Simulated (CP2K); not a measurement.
**GFN2-xTB run of SiN2H4 (Si(NH2)2)**

What is the energy change on altering one bond length of SiN2H4 (Si(NH2)2) at GFN2-xTB? 

Program for the calculation: CP2K 2026.2.

2 further runs of the same task are left out: 1 that didn't finish, 1 set aside as unsound or not needed.

**1. The system as given**

The species is SiN2H4 (7 atoms), meant as a singlet with charge 0. SMILES: `N[Si]N`. The coordinates come from a GFN2-xTB relaxation. This is one conformer, not always the lowest.

Bond lengths: Si1–N2 1.717 Å, Si1–N5 1.717 Å, N2–H3 1.004 Å, N2–H4 1.012 Å, N5–H6 1.005 Å, N5–H7 1.012 Å. Angles: N2–Si1–N5 98.7°, Si1–N2–H3 122.8°, Si1–N2–H4 125.0°, Si1–N5–H6 122.9°, Si1–N5–H7 125.1°, H3–N2–H4 112.1°, H6–N5–H7 112.0°.

**2. A single-point energy at GFN2-xTB**

molecule.xyz

```xyz
7

Si     0.009630     0.880650    -0.762080
N      1.303790     0.016250    -0.035980
H      2.268610     0.210470    -0.236220
H      1.196400    -0.748430     0.617520
N     -1.302450     0.053850    -0.024690
H     -2.263120     0.292130    -0.197200
H     -1.212860    -0.704930     0.638650
```

molecule.inp

```
&FORCE_EVAL
  METHOD Quickstep
  &DFT
    ! Quickstep
    &QS
      METHOD XTB
      EPS_DEFAULT 1.0E-10
      &XTB
        GFN_TYPE TBLITE
        &TBLITE
          METHOD GFN2
        &END
        CHECK_ATOMIC_CHARGES F
      &END
    &END
    &POISSON
      PERIODIC NONE
      POISSON_SOLVER ANALYTIC
    &END
    &SCF
      SCF_GUESS ATOMIC
      EPS_SCF 1.0E-06
      MAX_SCF 150
      ADDED_MOS 2
      &DIAGONALIZATION
        ALGORITHM STANDARD
      &END
      &MIXING
        METHOD DIRECT_P_MIXING
        ALPHA 0.4
      &END
      &SMEAR ON
        METHOD FERMI_DIRAC
        ELECTRONIC_TEMPERATURE [K] 300
      &END
    &END
    ! extra output
    &PRINT
      &MOMENTS
        PERIODIC F
        REFERENCE COM
        MAX_MOMENT 1
      &END
      &MO ON
        ENERGIES T
        OCCUPATION_NUMBERS T
        NDIGITS 6
        &EACH
          QS_SCF 0
        &END
        ADD_LAST NUMERIC
      &END
      &HIRSHFELD OFF
      &END
    &END
  &END
  ! structure
  &SUBSYS
    ! vacuum box
    &CELL
      ABC 12.5 9.6 9.4
      PERIODIC NONE
    &END
    &TOPOLOGY
      COORD_FILE_NAME molecule.xyz
      COORD_FILE_FORMAT XYZ
      &CENTER_COORDINATES
      &END
    &END
  &END
&END
&GLOBAL
  PROJECT_NAME molecule
  RUN_TYPE ENERGY
  PRINT_LEVEL MEDIUM
&END
```

Started as:

```console
$ OMP_NUM_THREADS=1 cp2k.psmp -i molecule.inp > molecule.out 2>&1
```

Output:

```text
CP2K| version string:                                       CP2K version 2026.2
[...]
 GLOBAL| Method name                                                        CP2K
[...]
 GLOBAL| Run type                                                         ENERGY
[...]
                             - Atoms:                                          7
[...]
                             - Spherical basis functions:                     21
[...]
 Number of electrons:                                                         18
[...]
  *** SCF run converged in    15 steps ***
[...]
  Fermi energy:                                                -0.21826158238592
[...]
 TB_DIPOLE| Moment [Debye]          0.00741912       0.71421111      -0.61817859
 TB_DIPOLE| Derivative [a.u.]       0.00000000       0.00000000       0.00000000
[...]
 ENERGY| Total FORCE_EVAL ( QS ) energy [hartree]             -9.591546883837996
[...]
```

Wall time 0.42 s (1 thread of Arm Neoverse N1, shared host); peak memory 0.14 GiB.

**3. The distorted shape, same level**

molecule.xyz

```xyz
7

Si    -0.008289     1.032412    -0.894753
N      1.285871     0.168012    -0.168653
H      2.250691     0.362232    -0.368893
H      1.178481    -0.596668     0.484847
N     -1.320369     0.205612    -0.157363
H     -2.281039     0.443892    -0.329873
H     -1.212860    -0.704930     0.638650
```

calc.inp

```
&GLOBAL
   PROJECT calc
   RUN_TYPE ENERGY
   PRINT_LEVEL MEDIUM
&END GLOBAL

&FORCE_EVAL
   METHOD QS
   &DFT
      &QS
         METHOD XTB
         EPS_DEFAULT 1.0E-10
         &XTB
            GFN_TYPE TBLITE
            &TBLITE
               METHOD GFN2
            &END TBLITE
            CHECK_ATOMIC_CHARGES F
         &END XTB
      &END QS
      &POISSON
         PERIODIC NONE
         POISSON_SOLVER ANALYTIC
      &END POISSON
      &SCF
         SCF_GUESS ATOMIC
         EPS_SCF 1.0E-06
         MAX_SCF 150
         ADDED_MOS 2
         &DIAGONALIZATION
            ALGORITHM STANDARD
         &END DIAGONALIZATION
         &MIXING
            METHOD DIRECT_P_MIXING
            ALPHA 0.4
         &END MIXING
         &SMEAR ON
            METHOD FERMI_DIRAC
            ELECTRONIC_TEMPERATURE [K] 300
         &END SMEAR
      &END SCF
      &PRINT
         &MOMENTS
            PERIODIC F
            REFERENCE COM
            MAX_MOMENT 1
         &END MOMENTS
         &MO ON
            ENERGIES T
            OCCUPATION_NUMBERS T
            NDIGITS 6
            &EACH
               QS_SCF 0
            &END EACH
            ADD_LAST NUMERIC
         &END MO
         &HIRSHFELD OFF
         &END HIRSHFELD
      &END PRINT
   &END DFT
   &SUBSYS
      &CELL
         ABC 12.5 9.7 9.5
         PERIODIC NONE
      &END CELL
      &TOPOLOGY
         COORD_FILE_NAME molecule.xyz
         COORD_FILE_FORMAT XYZ
         &CENTER_COORDINATES
         &END CENTER_COORDINATES
      &END TOPOLOGY
   &END SUBSYS
&END FORCE_EVAL
```

Started as:

```console
$ OMP_NUM_THREADS=1 cp2k.psmp -i calc.inp > calc.out 2>&1
```

Output:

```text
CP2K| version string:                                       CP2K version 2026.2
[...]
 GLOBAL| Method name                                                        CP2K
[...]
 GLOBAL| Run type                                                         ENERGY
[...]
                             - Atoms:                                          7
[...]
                             - Spherical basis functions:                     21
[...]
 Number of electrons:                                                         18
[...]
  *** SCF run converged in    18 steps ***
[...]
  Fermi energy:                                                -0.21990053640404
[...]
 TB_DIPOLE| Moment [Debye]          0.05843360       0.79675412      -0.69116192
 TB_DIPOLE| Derivative [a.u.]       0.00000000       0.00000000       0.00000000
[...]
 ENERGY| Total FORCE_EVAL ( QS ) energy [hartree]             -9.573010569128616
[...]
```

It took 0.42 s on 1 thread of Arm Neoverse N1, shared host; peak memory 0.14 GiB.

**4. Summary of results**

At GFN2-xTB:

| quantity | value |
| --- | --- |
| first shape: total energy | -9.59155 Eh |
| first shape: dipole moment (from atomic charges alone) | 0.94 D |
| first shape: HOMO energy | -8.63 eV |
| first shape: LUMO energy | -5.04 eV |
| first shape: HOMO–LUMO gap | 3.59 eV |
| distorted shape: total energy | -9.57301 Eh |
| distorted shape: dipole moment (from atomic charges alone) | 1.06 D |
| distorted shape: HOMO energy | -8.75 eV |
| distorted shape: LUMO energy | -5.09 eV |
| distorted shape: HOMO–LUMO gap | 3.66 eV |
| energy change with the N5–H7 bond stretched from 1.012 to 1.214 Å | 0.504 eV |

What this shows: With the N5–H7 bond stretched from 1.012 to 1.214 Å the energy rises by 0.50 eV (11.6 kcal/mol). The dipole (first shape) comes from point charges on the atoms alone, without atomic dipoles, so it is partial. The dipole (distorted shape) comes from point charges on the atoms alone, without atomic dipoles, so it is partial.
